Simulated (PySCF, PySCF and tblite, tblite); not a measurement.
**C₃H₇NO: a path driven as pyramidal inversion, and NMR exchange**

Aim: the barrier and rate of pyramidal inversion in C₃H₇NO (`CON1CC1`), and what it does to NMR lines.

Computed with tblite 0.8.0 (tight binding) and PySCF 2.14.0 (DFT, with response routines of our own); each step states its level. Atoms count from 0 throughout.

## 1. The molecule as given

12 atoms, charge 0, multiplicity 1; geometry from: force field or distance geometry start.

Bonds of the start (Å): C0–H5 1.09, C0–H6 1.10, C0–H7 1.09, C0–O1 1.44, C3–C4 1.52, C3–H8 1.07, C3–H9 1.09, C4–H10 1.08, C4–H11 1.09, N2–C3 1.48, N2–C4 1.46, O1–N2 1.46.

## 2. GFN2-xTB relaxation, start minimum

The job: settings as JSON, then the geometry in Å.

```
{"job": {"xc": "GFN2-xTB", "basis": "xTB", "kind": "relax"}, "charge": 0, "multiplicity": 1}
C      2.009700     0.152400     0.189800
O      0.757500    -0.038300    -0.490300
N     -0.290700     0.052300     0.515400
C     -1.472600     0.638400    -0.145900
C     -1.373700    -0.850600     0.123600
H      2.149800    -0.618600     0.947800
H      2.036800     1.152800     0.643800
H      2.811800     0.087700    -0.542100
H     -1.351700     0.991600    -1.149000
H     -2.125700     1.215000     0.504400
H     -1.957600    -1.270700     0.924000
H     -1.192400    -1.512800    -0.719300
```

On the command line:

```bash
$ OMP_NUM_THREADS=1 python ens_run.py task.json out
```

The driver reads the study from task.json and runs its stages one after another.

Standard output:

```text
step      E/eV     max force
  0    -459.77013    1.865
  1    -459.84781    0.640
  2    -459.86271    0.308
  3    -459.87088    0.232
  4    -459.87651    0.248
  5    -459.88254    0.264
  6    -459.88691    0.181
  7    -459.88942    0.101
  8    -459.89069    0.091
  9    -459.89158    0.089
 10    -459.89241    0.072
 11    -459.89322    0.078
 12    -459.89402    0.072
 13    -459.89476    0.066
 14    -459.89531    0.057
 15    -459.89559    0.037
 16    -459.89572    0.029
 17    -459.89580    0.029
 18    -459.89590    0.036
 19    -459.89603    0.033
 20    -459.89616    0.036
 21    -459.89626    0.031
 22    -459.89635    0.022
 23    -459.89644    0.023
 24    -459.89652    0.020
 25    -459.89657    0.015
 26    -459.89658    0.010
 27    -459.89660    0.010
 28    -459.89661    0.010
 29    -459.89662    0.006
 30    -459.89662    0.003
```

Relaxing gained 0.126 eV and moved the atoms by 0.06 Å on average (rms).

## 3. Relaxed scan, inversion

The job: settings as JSON, then the geometry in Å.

```
{"job": {"xc": "GFN2-xTB", "basis": "xTB", "coordinate": [["t", [4, 1, 3, 2], 0.3333333333333333], ["t", [1, 3, 4, 2], 0.3333333333333333], ["t", [3, 4, 1, 2], 0.3333333333333333]], "kind": "drive"}, "charge": 0, "multiplicity": 1}
C      2.011997     0.160688     0.214352
O      0.800785    -0.038020    -0.470541
N     -0.297055     0.044144     0.439974
C     -1.486342     0.614497    -0.147489
C     -1.388464    -0.838847     0.102032
H      2.163789    -0.604549     0.981018
H      2.046271     1.149666     0.680420
H      2.786111     0.082133    -0.546539
H     -1.423778     0.958483    -1.171263
H     -2.061549     1.240733     0.519266
H     -1.891880    -1.277698     0.951563
H     -1.258687    -1.491915    -0.750617
```

Standard output:

```text
point  coordinate     E/eV
  0     43.100     -459.71423
  1     29.300     -459.28445
  2     14.200     -459.02015
  3     -0.300     -458.96864
  4    -14.700     -459.08036
  5    -29.200     -459.36331
  6    -41.600     -459.68534
  7    -49.100     -459.72285
```

The highest point is number 3, 17.2 kcal/mol above the first.

## 4. Nudged elastic band, leg 1

The job, as its differences from that of step 3:

```diff
@@ -1,2 +1,2 @@
-{"job": {"xc": "GFN2-xTB", "basis": "xTB", "coordinate": [["t", [4, 1, 3, 2], 0.3333333333333333], ["t", [1, 3, 4, 2], 0.3333333333333333], ["t", [3, 4, 1, 2], 0.3333333333333333]], "kind": "drive"}, "charge": 0, "multiplicity": 1}
+{"job": {"xc": "GFN2-xTB", "basis": "xTB", "kind": "neb"}, "charge": 0, "multiplicity": 1}
 C      2.011997     0.160688     0.214352
```

Standard output:

```text
image   E - E0 / eV
  0       0.0000
  1       0.2516
  2       0.9310
  3       0.5235
  4       0.2548
  5       0.1504
  6       0.1494
```

The highest point is number 2, 21.5 kcal/mol above the first.

## 5. Saddle search, leg 1

The job: settings as JSON, then the geometry in Å.

```
{"job": {"xc": "GFN2-xTB", "basis": "xTB", "kind": "saddle"}, "charge": 0, "multiplicity": 1}
C      1.967699     0.177475     0.260542
O      1.060155    -0.068873    -0.814003
N     -0.246000    -0.089272    -0.421688
C     -1.430443     0.628100    -0.270460
C     -1.330583    -0.863422    -0.015781
H      1.897541    -0.603498     1.022712
H      1.782774     1.154018     0.716564
H      2.954740     0.162558    -0.195224
H     -1.957135     0.975483    -1.158066
H     -1.539406     1.294683     0.586734
H     -1.371334    -1.217617     1.015657
H     -1.788007    -1.549634    -0.726986
```

Standard output:

```text
step      E/eV     max force
  0    -458.96561   0.1119
  1    -458.96548   0.0022
lowest wavenumbers (cm-1): -427.1 129.1 163.4 337.9 398.8 717.0
```

Point group Cs; 1 imaginary mode, 427i cm⁻¹, carried by N2. Steps downhill from it reached both ends.

## 6. DFT refinement, start: PBE0-D3(BJ)/def2-SVP

The job: settings as JSON, then the geometry in Å.

```
{"job": {"xc": "PBE0", "basis": "def2-SVP", "kind": "refine"}, "charge": 0, "multiplicity": 1}
C      2.011997     0.160688     0.214352
O      0.800785    -0.038020    -0.470541
N     -0.297055     0.044144     0.439974
C     -1.486342     0.614497    -0.147489
C     -1.388464    -0.838847     0.102032
H      2.163789    -0.604549     0.981018
H      2.046271     1.149666     0.680420
H      2.786111     0.082133    -0.546539
H     -1.423778     0.958483    -1.171263
H     -2.061549     1.240733     0.519266
H     -1.891880    -1.277698     0.951563
H     -1.258687    -1.491915    -0.750617
```

Standard output:

```text
step      E/eV     max force
  0     -6746.56390   0.9354
  1     -6746.62090   0.2192
  2     -6746.62342   0.0257
  3     -6746.62267   0.2042
  4     -6746.62356   0.0263
  5     -6746.62369   0.0233
  6     -6746.62409   0.0560
  7     -6746.62256   0.2706
  8     -6746.62437   0.0489
  9     -6746.62492   0.0680
 10     -6746.62528   0.1643
 11     -6746.62584   0.0849
 12     -6746.62687   0.0473
 13     -6746.62852   0.1350
 14     -6746.62985   0.1082
 15     -6746.63105   0.1091
 16     -6746.62789   0.3589
 17     -6746.63195   0.0244
 18     -6746.63206   0.0774
 19     -6746.63224   0.0294
 20     -6746.63226   0.0197
 21     -6746.63229   0.0093
```

Run time: 2.1 min. Hardware: 1 thread of Arm Neoverse V1, shared host; peak memory 0.53 GiB.

Gain 0.068 eV; displacement 0.33 Å root mean square.

DFT refinement, saddle of leg 1: PBE0-D3(BJ)/def2-SVP:

The job: settings as JSON, then the geometry in Å.

```
{"job": {"xc": "PBE0", "basis": "def2-SVP", "kind": "refine"}, "charge": 0, "multiplicity": 1}
C      1.964378     0.176800     0.261037
O      1.062571    -0.069068    -0.818308
N     -0.245335    -0.090746    -0.432705
C     -1.427353     0.628473    -0.270964
C     -1.327186    -0.862670    -0.015132
H      1.890099    -0.606306     1.020414
H      1.772234     1.151049     0.718612
H      2.955746     0.166578    -0.185729
H     -1.964589     0.971343    -1.154565
H     -1.527053     1.298421     0.584150
H     -1.358036    -1.217802     1.015848
H     -1.795475    -1.546071    -0.722659
```

Standard output:

```text
step      E/eV     max force
  0     -6745.32570   1.0505
  1     -6745.39902   0.2045
  2     -6745.40063   0.0389
  3     -6745.40088   0.0160
  4     -6745.40089   0.0040
```

Run time: 28 s. Hardware: 1 thread of Arm Neoverse V1, shared host; peak memory 0.53 GiB.

The energy fell by 0.075 eV, and the atoms moved 0.04 Å (root mean square).

**DFT refinement, end: PBE0-D3(BJ)/def2-SVP**

The job: settings as JSON, then the geometry in Å.

```
{"job": {"xc": "PBE0", "basis": "def2-SVP", "kind": "refine"}, "charge": 0, "multiplicity": 1}
C      1.643848     0.103450     0.392001
O      1.049607    -0.046426    -0.879975
N     -0.328464    -0.233155    -0.984484
C     -1.254799     0.614630    -0.274817
C     -1.106426    -0.820516     0.072719
H      1.600261    -0.822111     0.976958
H      1.209133     0.926101     0.969213
H      2.683398     0.336293     0.172729
H     -2.092645     0.946774    -0.870201
H     -0.887375     1.352006     0.428652
H     -0.642357    -1.066264     1.020199
H     -1.840264    -1.539025    -0.263737
```

Standard output:

```text
step      E/eV     max force
  0     -6746.21826   0.8586
  1     -6746.26358   0.1158
  2     -6746.26456   0.0624
  3     -6746.26480   0.0872
  4     -6746.26503   0.0180
  5     -6746.26513   0.0042
```

Wall time 36 s (1 thread of Arm Neoverse V1, shared host); peak memory 0.53 GiB.

Relaxing gained 0.047 eV and moved the atoms by 0.06 Å on average (rms).

## 7. Shieldings, start: PBE0/pcSseg-1 in tetrahydrofuran

The job: settings as JSON, then the geometry in Å.

```
{"job": {"kind": "nmr", "xc": "PBE0", "basis": "pcSseg-1", "solvent": "tetrahydrofuran", "pop": false}, "charge": 0, "multiplicity": 1}
C      1.919319     0.215217     0.166532
O      0.785967    -0.430526    -0.336941
N     -0.279149    -0.248169     0.569239
C     -1.310166     0.609146    -0.013196
C     -1.466865    -0.861899     0.021375
H      2.185740    -0.157971     1.170499
H      1.782898     1.312153     0.222732
H      2.735605    -0.004461    -0.536127
H     -1.065083     1.055546    -0.981394
H     -1.837632     1.254710     0.695189
H     -2.121752    -1.350912     0.748822
H     -1.327684    -1.393520    -0.924553
```

Standard output:

```text
coarse grid: 9752 points
cycle   1  E = -248.0109645483  dE =  6.238e-01  |g| = 4.667e-01  |ddm| = 2.918e+00
cycle   2  E = -247.9792403766  dE =  3.172e-02  |g| = 6.436e-01  |ddm| = 6.836e-01
cycle   3  E = -248.0503156319  dE = -7.108e-02  |g| = 7.940e-02  |ddm| = 4.105e-01
cycle   4  E = -248.0514089105  dE = -1.093e-03  |g| = 2.344e-02  |ddm| = 6.290e-02
cycle   5  E = -248.0515336389  dE = -1.247e-04  |g| = 4.639e-03  |ddm| = 2.050e-02
cycle   6  E = -248.0515381444  dE = -4.505e-06  |g| = 1.443e-03  |ddm| = 5.009e-03
final grid: 93432 points
cycle   7  E = -248.0898706890  dE = -1.678e-05  |g| = 9.732e-03  |ddm| = 1.894e-02
cycle   8  E = -248.0898504121  dE =  2.028e-05  |g| = 1.453e-02  |ddm| = 1.344e-02
cycle   9  E = -248.0898891781  dE = -3.877e-05  |g| = 1.392e-03  |ddm| = 8.107e-03
cycle  10  E = -248.0898895886  dE = -4.104e-07  |g| = 8.380e-05  |ddm| = 9.693e-04
cycle  11  E = -248.0898895896  dE = -9.874e-10  |g| = 5.210e-05  |ddm| = 9.649e-05
cycle  12  E = -248.0898895901  dE = -4.944e-10  |g| = 1.679e-05  |ddm| = 4.580e-05
converged SCF energy = -248.0898895901

GIAO shielding tensors (ppm)
atom      isotropic    diamagn.    paramagn.     s11        s22        s33       span
  0 C      125.048     243.859    -118.811     94.491     99.288    181.365     86.874
  1 O      192.493     396.629    -204.136     75.019    119.777    382.682    307.663
  2 N      133.832     314.657    -180.825     26.532     46.204    328.761    302.229
  3 C      155.195     252.790     -97.595     99.031    166.954    199.599    100.568
  4 C      156.180     253.842     -97.663    107.865    167.432    193.243     85.378
  5 H       27.657      28.766      -1.109     23.656     25.915     33.402      9.746
  6 H       27.808      29.414      -1.605     23.592     26.274     33.559      9.967
  7 H       27.792      28.244      -0.452     24.243     24.900     34.232      9.989
  8 H       29.813      30.621      -0.807     25.579     27.703     36.159     10.580
  9 H       29.567      29.757      -0.190     24.070     25.522     39.108     15.038
 10 H       29.485      29.399       0.085     23.913     25.633     38.907     14.994
 11 H       29.631      30.516      -0.885     24.939     27.847     36.106     11.166
```

Wall time 8.4 s (1 thread of Arm Neoverse V1, shared host); peak memory 0.56 GiB.

In short: HOMO -6.86 eV, LUMO 2.05 eV; dipole 1.22 D.

[end of part 1 of 2]
